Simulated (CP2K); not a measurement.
# GFN1-xTB run of C3H3F (SMILES CC#CF)

Aim: the vertical ionisation energy of C3H3F at GFN1-xTB, from 2 runs. 

Program for the calculation: CP2K 2026.2.

2 further runs of the same task are left out: 1 that didn't finish, 1 set aside as unsound or not needed.

## (1) The system as given

C3H3F has 7 atoms, charge 0, and is taken as a singlet. SMILES: `CC#CF`. Geometry: relaxed at GFN2-xTB.

Bond lengths: C1–C2 1.446 Å, C2–C3 1.194 Å, C3–F4 1.293 Å, C1–H5 1.089 Å, C1–H6 1.089 Å, C1–H7 1.089 Å. Angles: C1–C2–C3 179.3°, C2–C3–F4 179.8°, C2–C1–H5 109.7°, C2–C1–H6 110.0°, C2–C1–H7 109.9°, H5–C1–H6 109.1°, H5–C1–H7 109.1°, H6–C1–H7 109.1°.

## (2) Energy and forces at GFN1-xTB

Input file mol.inp:

```
&GLOBAL
  PROJECT_NAME mol
  RUN_TYPE ENERGY_FORCE
  PRINT_LEVEL MEDIUM
&END GLOBAL

&FORCE_EVAL
  METHOD Quickstep
  &DFT
    &QS
      METHOD XTB
      EPS_DEFAULT 1.0E-10
      &XTB
        GFN_TYPE 1
        CHECK_ATOMIC_CHARGES F
      &END XTB
    &END QS
    &POISSON
      PERIODIC NONE
      POISSON_SOLVER ANALYTIC
    &END POISSON
    &SCF
      SCF_GUESS ATOMIC
      EPS_SCF 1.0E-07
      MAX_SCF 30
      &OT
        MINIMIZER DIIS
        PRECONDITIONER FULL_SINGLE_INVERSE
      &END OT
      &OUTER_SCF
        EPS_SCF 1.0E-07
        MAX_SCF 5
      &END OUTER_SCF
    &END SCF
    &PRINT
      &MOMENTS
        PERIODIC F
        REFERENCE COM
        MAX_MOMENT 1
      &END MOMENTS
      &MO_CUBES
        NLUMO 1
        NHOMO -1
        WRITE_CUBE F
      &END MO_CUBES
      &HIRSHFELD OFF
      &END HIRSHFELD
    &END PRINT
  &END DFT
  &SUBSYS
    &CELL
      ABC 13.8 16.4 13.6
      PERIODIC NONE
    &END CELL
    &COORD
      C     -0.041820     0.983640    -0.066520
      C      0.019070    -0.457030     0.041890
      C      0.068410    -1.647660     0.116300
      F      0.126050    -2.936770     0.194670
      H     -0.142270     1.269510    -1.112750
      H     -0.897920     1.363390     0.489630
      H      0.868480     1.424910     0.336780
    &END COORD
    &TOPOLOGY
      &CENTER_COORDINATES
      &END CENTER_COORDINATES
    &END TOPOLOGY
  &END SUBSYS
  &PRINT
    &FORCES ON
    &END FORCES
  &END PRINT
&END FORCE_EVAL
```

Launch:

```sh
OMP_NUM_THREADS=1 cp2k.psmp mol.inp > mol.out
```

The log of the run:

```text
CP2K| version string:                                       CP2K version 2026.2
[...]
 GLOBAL| Method name                                                        CP2K
[...]
 GLOBAL| Run type                                                   ENERGY_FORCE
[...]
                             - Atoms:                                          7
[...]
                             - Spherical basis functions:                     22
[...]
 Number of electrons:                                                         22
[...]
     1 OT DIIS     0.80E-01    0.0     0.04986108       -12.9943734112 -1.30E+01
[...]
    12 OT DIIS     0.80E-01    0.0     0.00000009       -13.0194661537 -8.59E-12
  *** SCF run converged in    12 steps ***
[...]
 TB_DIPOLE| Moment [Debye]         -0.08885188       2.03904255      -0.13853967
 TB_DIPOLE| Derivative [a.u.]       0.00000000       0.00000000       0.00000000
[...]
 ENERGY| Total FORCE_EVAL ( QS ) energy [hartree]            -13.019466153676348
 FORCES| Atomic forces [hartree/bohr]
 FORCES|   Atom     x               y               z               |f|
 FORCES|      1 -3.12078533E-04  5.25063086E-03 -3.53969122E-04   5.27179396E-03
 FORCES|      2  2.44512816E-04 -6.34038574E-03  3.63347589E-04   6.35549363E-03
 FORCES|      3  6.10964248E-04 -1.16192006E-02  4.49803323E-04   1.16439436E-02
 FORCES|      4 -4.00378673E-04  7.28579979E-03 -1.40392084E-04   7.29814303E-03
 FORCES|      5 -1.89559955E-04  1.83605431E-03 -1.34911486E-03   2.28629379E-03
 FORCES|      6 -1.04975135E-03  1.69635380E-03  5.83839655E-04   2.07857231E-03
 FORCES|      7  1.09629144E-03  1.89074756E-03  4.46485494E-04   2.23072422E-03
 FORCES| Sum    -6.91720986E-17 -4.29560901E-16  3.16587034E-17
 FORCES| Total atomic force                                       4.36244908E-16
[...]
```

It took 1.5 s on 1 thread of AMD EPYC 7R43 (Zen 3), shared host; peak memory 0.19 GiB.

## (3) The doublet cation, same level

Input file molecule.inp:

```
&FORCE_EVAL
  METHOD Quickstep
  &DFT
    CHARGE 1
    MULTIPLICITY 2
    UNRESTRICTED_KOHN_SHAM T
    &QS
      METHOD XTB
      EPS_DEFAULT 1.0E-10
      &XTB
        GFN_TYPE 1
        CHECK_ATOMIC_CHARGES F
      &END XTB
    &END QS
    &POISSON
      PERIODIC NONE
      POISSON_SOLVER ANALYTIC
    &END POISSON
    &SCF
      SCF_GUESS ATOMIC
      EPS_SCF 1.0E-07
      MAX_SCF 30
      &OT ON
        MINIMIZER DIIS
        PRECONDITIONER FULL_ALL
      &END OT
      &OUTER_SCF
        EPS_SCF 1.0E-07
        MAX_SCF 8
      &END OUTER_SCF
    &END SCF
    &PRINT
      &MOMENTS
        PERIODIC F
        REFERENCE COM
        MAX_MOMENT 1
      &END MOMENTS
      &MO_CUBES
        NLUMO 5
        NHOMO -1
        WRITE_CUBE F
      &END MO_CUBES
      &HIRSHFELD OFF
      &END HIRSHFELD
    &END PRINT
  &END DFT
  &SUBSYS
    &CELL
      ABC [angstrom] 13.8 16.4 13.6
      PERIODIC NONE
    &END CELL
    &COORD
      C     -0.041820     0.983640    -0.066520
      C      0.019070    -0.457030     0.041890
      C      0.068410    -1.647660     0.116300
      F      0.126050    -2.936770     0.194670
      H     -0.142270     1.269510    -1.112750
      H     -0.897920     1.363390     0.489630
      H      0.868480     1.424910     0.336780
    &END COORD
    &TOPOLOGY
      &CENTER_COORDINATES
      &END CENTER_COORDINATES
    &END TOPOLOGY
  &END SUBSYS
  &PRINT
    &FORCES ON
    &END FORCES
  &END PRINT
&END FORCE_EVAL

&GLOBAL
  PROJECT molecule
  RUN_TYPE ENERGY_FORCE
  PRINT_LEVEL MEDIUM
&END GLOBAL
```

Launch:

```sh
OMP_NUM_THREADS=1 cp2k.psmp molecule.inp > molecule.out
```

The log of the run:

```text
CP2K| version string:                                       CP2K version 2026.2
[...]
 GLOBAL| Method name                                                        CP2K
[...]
 GLOBAL| Run type                                                   ENERGY_FORCE
[...]
                             - Atoms:                                          7
[...]
                             - Spherical basis functions:                     22
[...]
 Number of electrons:                                                         11
[...]
     1 OT DIIS     0.15E+00    0.0     0.05663126       -12.3427536441 -1.23E+01
[...]
    10 OT DIIS     0.15E+00    0.0     0.00000005       -12.4285581240 -5.86E-10
  *** SCF run converged in    10 steps ***
[...]
 TB_DIPOLE| Moment [Debye]         -0.23491295       5.32475536      -0.59548737
 TB_DIPOLE| Derivative [a.u.]       0.00000000       0.00000000       0.00000000
[...]
 ENERGY| Total FORCE_EVAL ( QS ) energy [hartree]            -12.428558124110666
 FORCES| Atomic forces [hartree/bohr]
 FORCES|   Atom     x               y               z               |f|
 FORCES|      1  1.37266067E-03 -2.69416592E-02  1.76565935E-02   3.22411614E-02
 FORCES|      2 -4.01109094E-03  9.45377052E-02 -8.80847352E-03   9.50318670E-02
 FORCES|      3  5.57805032E-03 -1.27052343E-01  8.10989178E-03   1.27433052E-01
 FORCES|      4 -2.39616573E-03  5.15006598E-02 -3.05850159E-03   5.16470135E-02
 FORCES|      5 -3.50629033E-04  3.76275947E-03 -7.23407828E-03   8.16169027E-03
 FORCES|      6 -6.70348881E-03  1.76261515E-03 -2.67218338E-03   7.42860272E-03
 FORCES|      7  6.51066352E-03  2.43026226E-03 -3.99324854E-03   8.01504510E-03
 FORCES| Sum    -5.89805982E-17  3.69062420E-16 -9.10729825E-17
 FORCES| Total atomic force                                       3.84681776E-16
[...]
```

It took 2.7 s on 1 thread of AMD EPYC 7R43 (Zen 3), shared host; peak memory 0.19 GiB.

## (4) Results

At GFN1-xTB:

| quantity | value |
| --- | --- |
| singlet C3H3F: total energy | -13.01947 Eh |
| singlet C3H3F: dipole moment (from atomic charges alone) | 2.05 D |
| singlet C3H3F: HOMO energy | -12.17 eV |
| singlet C3H3F: dispersion energy | -3.74 kJ/mol |
| singlet C3H3F: largest force on an atom | 0.599 eV/Å |
| doublet cation: total energy | -12.42856 Eh |
| doublet cation: HOMO energy (highest over α and β) | -19.88 eV |
| doublet cation: dispersion energy | -3.74 kJ/mol |
| doublet cation: largest force on an atom | 6.553 eV/Å |
| vertical ionisation energy (to the doublet cation) | 16.079 eV |

What this shows: The vertical ionisation energy comes to 16.08 eV (1551 kJ/mol). The largest force (singlet C3H3F) is 0.60 eV/Å: the shape isn't a stationary point for this species at this level. No empirical shift is applied, and without it xTB methods put this difference several eV too high. The dipole (singlet C3H3F) comes from point charges on the atoms alone, without atomic dipoles, so it is partial.
